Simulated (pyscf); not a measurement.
A first-order saddle from PySCF, ωB97X-D3(BJ)/def2-SVP:

```
C
H 1 1.1008
C 1 1.4110 2 114.46
H 3 1.0956 1 121.51 2 -14.04
H 3 1.0966 4 116.76 1 -178.71
H 1 1.1602 2 102.74 3 -86.66
C 1 1.5195 2 117.03 6 -121.41
H 7 1.0982 1 110.35 2 55.62
H 7 1.0999 8 108.70 1 -122.96
H 7 1.1001 8 107.89 9 -117.63
O 6 2.1274 1 130.15 2 119.87
H 11 0.9693 6 125.01 1 99.32
H 11 0.9694 12 104.77 5 141.60
```
Charge +1, spin multiplicity 1.

Surface: singlet, charge 1. Lowest wavenumbers (cm⁻¹): 450i, 112, 177, 204, 270.

Q: Which two sides does it connect, and which bonds change?

A: H₃C–CH₂–CH₂–OH₂⁺ (SMILES CCC[OH2+]) ⇌ H₂O (SMILES O) + H₃C–CH⁺–CH₃ (SMILES C[CH+]C), read from left to right a loss of water with a 1,2-hydride shift: C–O, C–H broken and C–H formed. At ωB97M-D3(BJ)/def2-TZVP it lies +0.92 eV from the left side and -0.04 eV from the right (each side as separated species at a relaxed minimum). On the product side the descent ends in a bound adduct, 0.62 eV under the separated species and 0.59 eV under the saddle at ωB97X-D3(BJ)/def2-TZVP. At ωB97M-D3(BJ) the saddle lies under the separated products, which points to a path from their complex (located at ωB97X-D3(BJ) alone), and parting the products costs more than the saddle. This is the saddle that the search found; another between the same sides may lie lower.
